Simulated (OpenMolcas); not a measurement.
**A workflow on NOF (nitrosyl fluoride)**

We compute the energy (singlet NOF, HF/ANO-R0), then the vertical excitations (singlet NOF, CASSCF(4,4)/ANO-R1), then the excited states (singlet NOF, CASPT2(4,4)/ANO-R1), then a single-point energy (doublet NOF+, CASPT2(3,4)/ANO-R1) of FNO. 

The calculation is run with OpenMolcas 26.06.

## Step 1: The structure to begin with

The species is NOF (3 atoms), meant as a singlet with charge 0. As SMILES, `O=NF`. The shape is that of a PBE0-D4/def2-TZVP optimisation.

Bond lengths: O1–N2 1.127 Å, N2–F3 1.483 Å. Angles: O1–N2–F3 110.4°.

## Step 2: A single-point energy at HF/ANO-R0 (sfX2C) (run 1)

The input, step1.inp:

```
&GATEWAY
Coord
3
bohr
O      1.64094368     0.45914676     0.95382036
N      0.28143691    -0.91186844     0.05652171
F     -1.92239949     0.45274058    -1.01034207
Basis
ANO-R0
Group
NoSym
&SEWARD
&SCF
PrOrbitals
1 1
```

On the command line:

```sh
export MOLCAS_MEM=1860
pymolcas step1.inp > step1.log
```

Log:

```text
--- Start Module: gateway ---
[...]
--- Stop Module: gateway /rc=_RC_ALL_IS_WELL_ ---
--- Start Module: seward ---
[...]
      Basis functions           15
--- Stop Module: seward /rc=_RC_ALL_IS_WELL_ ---
--- Start Module: scf ---
[...]
       Convergence after  12 Iterations
[...]
::    Total SCF energy                               -228.5636892505
[...]
      Total spin, S                                     0.0000000000
[...]
      Total electronic charge=   24.000000
      Total            charge=   -0.000000
[...]
      Dipole Moment (debye):
      Origin of the operator (angstrom)=   -0.0684    0.0343   -0.0340
                   X=  4.4908E-01               Y=  6.3847E-02               Z=  2.5435E-01           Total=  5.2004E-01
      Quadrupole Moment (debye*angstrom):
[...]
--- Stop Module: scf /rc=_RC_ALL_IS_WELL_ ---
[...]
```

Run time: 1.8 s. Hardware: 1 thread of Arm Neoverse V2, shared host; peak memory 0.41 GiB.

## Step 3: The vertical excitations at CASSCF(4,4)/ANO-R1 (sfX2C, RICD fitting, 3 states averaged) (run 2)

The input, step2.inp:

```
&GATEWAY
COORD
3
bohr
O      1.64094368     0.45914676     0.95382036
N      0.28143691    -0.91186844     0.05652171
F     -1.92239949     0.45274058    -1.01034207
BASIS = ANO-R0
GROUP = NoSym
&SEWARD
&RASSCF
FILEORB = $CurrDir/step1.ScfOrb
SPIN = 1
NACTEL = 4 0 0
INACTIVE = 10
RAS2 = 4
CIROOT = 3 3 1
ORBLISTING = Nothing
>>> COPY $Project.RunFile RUNFIL1
>>> COPY $Project.RasOrb INPORB
&GATEWAY
COORD
3
bohr
O      1.64094368     0.45914676     0.95382036
N      0.28143691    -0.91186844     0.05652171
F     -1.92239949     0.45274058    -1.01034207
BASIS = ANO-R1
GROUP = NoSym
RICD
&SEWARD
>>> COPY $Project.RunFile RUNFIL2
&EXPBAS
&RASSCF
FILEORB = $Project.ExpOrb
SPIN = 1
NACTEL = 4 0 0
INACTIVE = 10
RAS2 = 4
CIROOT = 3 3 1
ORBLISTING = Nothing
ORBAPPEAR = Compact
```

On the command line:

```sh
export MOLCAS_MEM=1860
pymolcas step2.inp > step2.log
```

Log:

```text
--- Start Module: gateway ---
[...]
--- Stop Module: gateway /rc=_RC_ALL_IS_WELL_ ---
[...]
      Basis functions           15
[...]
      Number of active orbitals                  4
[...]
      Spin quantum number                      0.0
[...]
      Active orbitals                            4
[...]
      Number of CSFs                            20
[...]
      Number of root(s) required                 3
[...]
      Convergence after 16 iterations
[...]
      printout of CI-coefficients larger than  0.05 for root  1
      energy=    -228.622538
      conf/sym  1111     Coeff  Weight
             1  2200  -0.89064 0.79324
             3  2u0d   0.34273 0.11747
             4  u2d0   0.23863 0.05695
             8  2002   0.13564 0.01840
            10  udud   0.06987 0.00488
            15  uudd  -0.08420 0.00709
[...]
      Natural orbitals and occupation numbers for root  1
      sym 1:   1.958480   1.896168   0.041640   0.103712
      Natural orbitals and occupation numbers for root  2
      sym 1:   1.998719   1.000099   1.000314   0.000868
      Natural orbitals and occupation numbers for root  3
      sym 1:   1.235125   1.873491   0.764614   0.126770
      ************************************************************************************************************************
      *                                                    Final results                                                     *
[...]
::    RASSCF root number  1 Total energy:   -228.62253809
::    RASSCF root number  2 Total energy:   -228.47888873
::    RASSCF root number  3 Total energy:   -228.43487285
[...]
      Basis functions           42
[...]
--- Start Module: expbas ---
[...]
--- Stop Module: expbas /rc=_RC_ALL_IS_WELL_ ---
--- Start Module: rasscf ---
[...]
      Convergence after 15 iterations
[...]
      Natural orbitals and occupation numbers for root  1
      sym 1:   1.973375   1.924625   0.026754   0.075246
      Natural orbitals and occupation numbers for root  2
      sym 1:   1.998798   1.000132   1.000215   0.000855
      Natural orbitals and occupation numbers for root  3
      sym 1:   1.213904   1.898103   0.785972   0.102021
      ************************************************************************************************************************
      *                                                    Final results                                                     *
[...]
::    RASSCF root number  1 Total energy:   -228.89282994
::    RASSCF root number  2 Total energy:   -228.71570486
::    RASSCF root number  3 Total energy:   -228.66706170
[...]
      Total electronic charge=   24.000000
      Total            charge=   -0.000000
[...]
      Dipole Moment (debye):
      Origin of the operator (angstrom)=   -0.0684    0.0343   -0.0340
                   X= -1.5985E+00               Y=  3.7734E-01               Z= -8.4002E-01           Total=  1.8448E+00
      Quadrupole Moment (debye*angstrom):
[...]
--- Stop Module: rasscf /rc=_RC_ALL_IS_WELL_ ---
[...]
```

Run time: 6 s. Hardware: 1 thread of Arm Neoverse V2, shared host; peak memory 0.41 GiB.

The roots found:

| excited state | energy (eV) |
| --- | --- |
| 1 | 4.820 |
| 2 | 6.143 |

## Step 4: The vertical excitations at CASPT2(4,4)/ANO-R1 (sfX2C, RICD fitting, ipea shift 0.25 Eh, pt2 variant MS, 3 states averaged) (run 3)

The input, step3.input:

```
&gateway
  coord
  3
  bohr
  O      1.64094368     0.45914676     0.95382036
  N      0.28143691    -0.91186844     0.05652171
  F     -1.92239949     0.45274058    -1.01034207
  basis = ANO-R1
  group = NoSym
  ricd

&seward

&rasscf
  fileorb = $CurrDir/step2.RasOrb
  spin = 1
  nactel = 4 0 0
  inactive = 10
  ras2 = 4
  ciroot = 3 3 1
  orblisting = Nothing
  orbappear = Compact

&caspt2
  multistate = all
  imaginary = 0.2

&rassi
  nrofjobiphs = 1 all
  iphnames
  JOBMIX
  ejob
```

On the command line:

```sh
export MOLCAS_MEM=1860
pymolcas step3.input > step3.log
```

Log:

```text
--- Start Module: gateway ---
[...]
--- Stop Module: gateway /rc=_RC_ALL_IS_WELL_ ---
[...]
      Basis functions           42
[...]
      Number of active orbitals                  4
[...]
      Spin quantum number                      0.0
[...]
      Active orbitals                            4
[...]
      Number of CSFs                            20
[...]
      Number of root(s) required                 3
[...]
      Convergence after  4 iterations
[...]
      printout of CI-coefficients larger than  0.05 for root  1
      energy=    -228.892830
      conf/sym  1111     Coeff  Weight
             1  2200  -0.91888 0.84434
             3  2u0d   0.29854 0.08913
             4  u2d0   0.20341 0.04138
             8  2002   0.12388 0.01535
            10  udud   0.05684 0.00323
            15  uudd  -0.07242 0.00524
[...]
      Natural orbitals and occupation numbers for root  1
      sym 1:   1.973375   1.924625   0.026754   0.075247
      Natural orbitals and occupation numbers for root  2
      sym 1:   1.998798   1.000132   1.000215   0.000855
      Natural orbitals and occupation numbers for root  3
      sym 1:   1.213903   1.898103   0.785973   0.102021
      ************************************************************************************************************************
      *                                                    Final results                                                     *
[...]
::    RASSCF root number  1 Total energy:   -228.89282990
::    RASSCF root number  2 Total energy:   -228.71570471
[...]
      Total electronic charge=   24.000000
      Total            charge=   -0.000000
[...]
      Dipole Moment (debye):
      Origin of the operator (angstrom)=   -0.0684    0.0343   -0.0340
                   X= -1.5985E+00               Y=  3.7733E-01               Z= -8.4002E-01           Total=  1.8448E+00
      Quadrupole Moment (debye*angstrom):
[...]
--- Start Module: caspt2 ---
[...]
::    MS-CASPT2 Root  3     Total energy:   -229.15905142
[...]
--- Stop Module: caspt2 /rc=_RC_ALL_IS_WELL_ ---
--- Start Module: rassi ---
[...]
 ###    WARNING: EJOB used when HEFF is available, possible                  ###
 ###    extra interaction between states is ignored!                         ###
 ###############################################################################
[...]
::    RASSI State    1     Total energy:    -229.39993056944348
::    RASSI State    2     Total energy:    -229.23585398652034
::    RASSI State    3     Total energy:    -229.15905141925919
[...]
  SPIN-FREE ENERGIES:
  (Shifted by EMIN (a.u.) =       -229.3999305694)
 SF State       Relative EMIN(au)   Rel lowest level(eV)    D:o, cm**(-1)
     1             0.0000000000        0.0000000000              0.0000
     2             0.1640765829        4.4647512718          36010.6476
     3             0.2408791502        6.5546555943          52866.8627
[...]
--- Stop Module: rassi /rc=_RC_ALL_IS_WELL_ ---
[...]
```

Wall time 3.6 s (1 thread of Arm Neoverse V2, shared host); peak memory 0.083 GiB.

The roots found:

| excited state | energy (eV) | strength |
| --- | --- | --- |
| 1 | 4.465 | 0.0019 |
| 2 | 6.555 | 0.0168 |

## Step 5: The doublet cation: the energy at CASPT2(3,4)/ANO-R1 (sfX2C, RICD fitting, ipea shift 0.25 Eh, pt2 variant SS) (run 4)

The input, step4.input:

```
* FNO CASPT2

&GATEWAY
 Coord
 3
 angstrom
 O        0.868350       0.242970       0.504740
 N        0.148930      -0.482540       0.029910
 F       -1.017290       0.239580      -0.534650
 Basis=ANO-R1
 Group=NoSym
 RICD

&SEWARD

&RASSCF
 FileOrb=$CurrDir/step2.RasOrb
 Spin=2
 Nactel=3 0 0
 Inactive=10
 Ras2=4
 OrbListing=Nothing
 OrbAppear=Compact

&CASPT2
 Imaginary=0.2

&RASSI
 NrOfJobIphs=1 all
 IphNames
 JOBMIX
 EJob
```

On the command line:

```sh
export MOLCAS_MEM=1860
pymolcas step4.input > step4.log
```

Log:

```text
--- Start Module: gateway ---
[...]
--- Stop Module: gateway /rc=_RC_ALL_IS_WELL_ ---
[...]
      Basis functions           42
[...]
      Number of active orbitals                  4
[...]
      Spin quantum number                      0.5
[...]
      Active orbitals                            4
[...]
      Number of CSFs                            20
[...]
      Number of root(s) required                 1
[...]
 ###    WARNING: Large orbital rotation.                                     ###
 ###############################################################################
      Molecular orbital  13 of symmetry 1 MO space 2  weight is    0.392975
[...]
      Convergence after 18 iterations
[...]
      printout of CI-coefficients larger than  0.05 for root  1
      energy=    -228.417037
      conf/sym  1111     Coeff  Weight
             2  u200   0.99144 0.98295
            14  u002  -0.10414 0.01085
            17  0uud  -0.05915 0.00350
      Natural orbitals and occupation numbers for root  1
      sym 1:   0.996002   1.971897   0.004238   0.027862
      ************************************************************************************************************************
      *                                                    Final results                                                     *
[...]
::    RASSCF root number  1 Total energy:   -228.41703699
[...]
      Total electronic charge=   23.000000
      Total            charge=    1.000000
[...]
      Dipole Moment (debye):
      Origin of the operator (angstrom)=   -0.0684    0.0343   -0.0340
                   X= -3.9230E-01               Y= -2.4351E-01               Z= -2.4248E-01           Total=  5.2153E-01
      Center of Charge (angstrom)
[...]
--- Start Module: caspt2 ---
[...]
      E2 (Variational):          -0.4572295003
      Total energy:            -228.8742664939
[...]
      Reference weight:           0.88317
[...]
::    CASPT2 Root  1     Total energy:   -228.87426649
[...]
--- Stop Module: caspt2 /rc=_RC_ALL_IS_WELL_ ---
--- Start Module: rassi ---
[...]
 ###    WARNING: EJOB used when HEFF is available, possible                  ###
 ###    extra interaction between states is ignored!                         ###
 ###############################################################################
[...]
::    RASSI State    1     Total energy:    -228.87426649385827
[...]
  SPIN-FREE ENERGIES:
  (Shifted by EMIN (a.u.) =       -228.8742664939)
 SF State       Relative EMIN(au)   Rel lowest level(eV)    D:o, cm**(-1)
     1             0.0000000000        0.0000000000              0.0000
[...]
--- Stop Module: rassi /rc=_RC_ALL_IS_WELL_ ---
[...]
```

Run time: 3.3 s. Hardware: 1 thread of Arm Neoverse V2, shared host; peak memory 0.083 GiB.

## Step 6: Overview of the runs

| run | level | integral approximation | task | partner | energy (Eh) | dipole moment (D) of the reference | wall time |
| --- | --- | --- | --- | --- | --- | --- | --- |
| 1 | HF/ANO-R0 (sfX2C) | none | energy | base | -228.563689 | 0.52 | 1.8 s |
| 2 | CASSCF(4,4)/ANO-R1 (sfX2C, RICD fitting, 3 states averaged) | RICD | excited | base | -228.892830 | 0.81 | 6 s |
| 3 | CASPT2(4,4)/ANO-R1 (sfX2C, RICD fitting, ipea shift 0.25 Eh, pt2 variant MS, 3 states averaged) | RICD | excited | base | -229.399931 | 0.81 | 3.6 s |
| 4 | CASPT2(3,4)/ANO-R1 (sfX2C, RICD fitting, ipea shift 0.25 Eh, pt2 variant SS) | RICD | energy | cation | – | – | 3.3 s |

## Step 7: Outcome

```
                                                                    quantity          value
                  run 3, CASPT2(4,4)/ANO-R1: energy of the lowest of 3 roots  -229.39993 Eh
                   run 3, CASPT2(4,4)/ANO-R1: dipole moment (CASSCF density)         0.81 D
run 3, CASPT2(4,4)/ANO-R1: lowest excitation energy within this active space        4.46 eV
```

What this shows: In run 1 the basis is minimal, so the values are rough. All runs together took 15 s, the longest 6 s. 1 of the 4 runs ended normally but are set aside, since settings or state are in doubt.
